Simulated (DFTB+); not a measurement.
**singlet C3H5O+ at 3 levels**

Aim: a comparison of 3 runs (DFTB2, DFTB2-D4, DFTB3-D3(BJ)) of singlet C3H5O+. 

The results are computed with DFTB+ 25.1.

3 further runs of the same task are left out: 3 set aside as unsound or not needed.

## 1. Starting point

C3H5O+ has 9 atoms, charge +1, and is taken as a singlet. As SMILES of the parent species, `[O]C1CC1`. The coordinates come from a GFN2-xTB relaxation. That shape belongs to the parent species and isn't relaxed for this state.

Bond lengths: O1–C2 1.253 Å, C2–C3 1.591 Å, C2–C4 1.591 Å, C3–C4 1.457 Å, C2–H5 1.098 Å, C3–H6 1.079 Å, C3–H7 1.079 Å, C4–H8 1.078 Å, C4–H9 1.079 Å. Some angles: O1–C2–C3 120.5°, O1–C2–C4 120.6°, C3–C2–C4 54.5°, C2–C3–C4 62.7°, C2–C4–C3 62.8°, O1–C2–H5 119.9°, C3–C2–H5 112.3°, C4–C2–H5 112.3°, C2–C3–H6 113.6°, C2–C3–H7 113.8°.

## 2. Energy and forces at DFTB2 (run 1)

dftb_in.hsd reads:

```
# DFTB2 energy and gradient
Geometry = GenFormat {
  9 C
  O C H
     1  1     -0.598560     -0.357360     -1.787380
     2  2     -0.411910      0.313200     -0.745120
     3  2      0.870800      0.058990      0.160920
     4  2     -0.413340     -0.391480      0.681060
     5  3     -0.757050      1.354740     -0.695670
     6  3      1.550210     -0.672930     -0.246590
     7  3      1.322030      0.962010      0.541090
     8  3     -0.646000     -1.443890      0.643880
     9  3     -0.916170      0.176730      1.447790
}
Hamiltonian = DFTB {
  SCC = Yes
  SlaterKosterFiles = Type2FileNames {
    Prefix = "slakos/"
    Separator = ""
    Suffix = ".spl"
    LowerCaseTypeName = Yes
  }
  MaxAngularMomentum {
    O = "p"
    C = "p"
    H = "s"
  }
  Charge = 1
  SCCTolerance = 1e-08
  MaxSCCIterations = 300
  Filling = Fermi {
    Temperature [Kelvin] = 300
  }
  SpinPolarisation = Colinear {
    UnpairedElectrons = 0
  }
  SpinConstants {
    ShellResolvedSpin = No
    O = -0.028
    C = -0.023
    H = -0.072
  }
}
Analysis {
  PrintForces = Yes
}
Options {
  WriteResultsTag = Yes
}
ParserOptions {
  ParserVersion = 14
}
```

On the command line:

```console
dftb+ > output.log
```

The program printed:

```text
|  DFTB+ development version (commit: a23bfb2)

Reading input file 'dftb_in.hsd'
Parser version: 14

--------------------------------------------------------------------------------
Reading SK-files:
./slakos/oo.spl
./slakos/oc.spl
./slakos/oh.spl
./slakos/cc.spl
./slakos/ch.spl
./slakos/hh.spl
Done.

Processed input in HSD format written to 'dftb_pin.hsd'

Starting initialization...
--------------------------------------------------------------------------------
WARNING!
-> Dipole printed for a charged system : origin dependent quantity
OpenMP threads:              1
Chosen random seed:          43079288
Current stacksize:           unlimited
Mode:                        Static calculation
Self consistent charges:     Yes
SCC-tolerance:                 0.100000E-07
Max. scc iterations:                    300
Shell resolved Hubbard:      No
Spin polarisation:           Yes
Nr. of up electrons:            11.000000
Nr. of down electrons:          11.000000
Periodic boundaries:         No
Electronic solver:           Relatively robust
Mixer:                       Broyden mixer
Mixing parameter:                  0.200000
Nr. of chrg. vec. in memory:            300
Max. SCC-cycles:                        300
Electronic temperature:              0.950045E-03 H      0.258520E-01 eV
Initial charges:             Set automatically (system chrg:   0.100E+01)
Included shells:             O:  s, p
                             C:  s, p
                             H:  s
Spin coupling constants:     O   1(s)-1(s):  -0.280000E-01
                             O   1(s)-2(p):  -0.280000E-01
                             O   2(p)-1(s):  -0.280000E-01
                             O   2(p)-2(p):  -0.280000E-01
                             C   1(s)-1(s):  -0.230000E-01
                             C   1(s)-2(p):  -0.230000E-01
                             C   2(p)-1(s):  -0.230000E-01
                             C   2(p)-2(p):  -0.230000E-01
                             H   1(s)-1(s):  -0.720000E-01
Extra options:
                             Mulliken analysis
                             Force calculation
Force type                   original

--------------------------------------------------------------------------------

***  Geometry step: 0

 iSCC Total electronic   Diff electronic      SCC error
    1   -0.10068883E+02    0.00000000E+00    0.49161541E+00
    2   -0.97851499E+01   -0.10068883E+02    0.80111637E+00
    3   -0.10101533E+02    0.28373281E+00    0.30231123E+00
    4   -0.10143002E+02   -0.31638288E+00    0.33697581E-01
    5   -0.10143258E+02   -0.41469091E-01    0.19294497E-01
    6   -0.10143355E+02   -0.25622759E-03    0.12892082E-02
    7   -0.10143356E+02   -0.97188700E-04    0.41752274E-03
    8   -0.10143356E+02   -0.55036337E-06    0.38786132E-03
    9   -0.10143356E+02   -0.46666628E-07    0.31801172E-04
   10   -0.10143356E+02   -0.16224455E-07    0.15917571E-04
   11   -0.10143356E+02   -0.42058090E-09    0.14349051E-05
   12   -0.10143356E+02   -0.48336446E-10    0.43191357E-06
   13   -0.10143356E+02   -0.55955240E-12    0.28199577E-06
   14   -0.10143356E+02   -0.12434498E-13    0.27863252E-08

Total Energy:                       -9.9084402351 H         -269.6224 eV
Extrapolated to 0K:                 -9.9084402351 H         -269.6224 eV
Total Mermin free energy:           -9.9084402351 H         -269.6224 eV
Force related energy:               -9.9084402351 H         -269.6224 eV

--------------------------------------------------------------------------------
--------------------------------------------------------------------------------
SCC                                    +       0.01 ( 85.1%)       0.02 ( 87.0%)
--------------------------------------------------------------------------------
Missing                                +       0.00 ( 14.9%)       0.00 ( 13.0%)
Total                                  =       0.02 (100.0%)       0.02 (100.0%)
--------------------------------------------------------------------------------
```

detailed.out:

```text
Fermi distribution function

Calculation with static geometry

********************************************************************************
 iSCC Total electronic   Diff electronic      SCC error
   14   -0.10143356E+02   -0.12434498E-13    0.27863252E-08
********************************************************************************

 Total charge:     1.00000000

 Atomic gross charges (e)
 Atom           Charge
    1      -0.05987861
    2       0.33297446
    3      -0.02396599
    4      -0.02412901
    5       0.10095355
    6       0.16906021
    7       0.16793497
    8       0.16906568
    9       0.16798474

Nr. of electrons (up):     11.00000000
Atom populations (up)
 Atom       Population
    1       3.02993930
    2       1.83351277
    3       2.01198299
    4       2.01206451
    5       0.44952323
    6       0.41546989
    7       0.41603252
    8       0.41546716
    9       0.41600763

l-shell populations (up)
 Atom Sh.   l       Population
    1   1   0       0.88814750
    1   2   1       2.14179180
[... 91 lines left out ...]
Band energy:                        -8.0204007791 H         -218.2462 eV
[... 7 lines left out ...]
Band energy:                        -8.0204007791 H         -218.2462 eV
[... 5 lines left out ...]
Energy H0:                         -10.2789044208 H         -279.7032 eV
Energy SCC:                          0.1355485675 H            3.6885 eV
Energy SPIN:                         0.0000000000 H            0.0000 eV
Total Electronic energy:           -10.1433558533 H         -276.0148 eV
Repulsive energy:                    0.2349156183 H            6.3924 eV
Total energy:                       -9.9084402351 H         -269.6224 eV
Extrapolated to 0:                  -9.9084402351 H         -269.6224 eV
Total Mermin free energy:           -9.9084402351 H         -269.6224 eV
Force related energy:               -9.9084402351 H         -269.6224 eV

Non-constrained calculation

SCC converged

Total Forces
    1      0.013303005491      0.017344101423      0.047909783914
    2     -0.037319444870      0.003624687926     -0.088972397582
    3     -0.020489865356     -0.033722784549      0.040093152407
[... 5 lines of this table left out ...]
    9     -0.009319601671      0.011260801404      0.004293360602

Maximal derivative component:        0.889724E-01 au

Warning: dipole moment is not defined absolutely!
Dipole moment:    0.06110871    0.19624621    0.32058000 au
Dipole moment:    0.15532286    0.49880815    0.81483316 Debye
```

It took 0.08 s on 1 thread of AMD EPYC 7B13 (Zen 3), shared host.

(Part 1 of 2 ends here.)
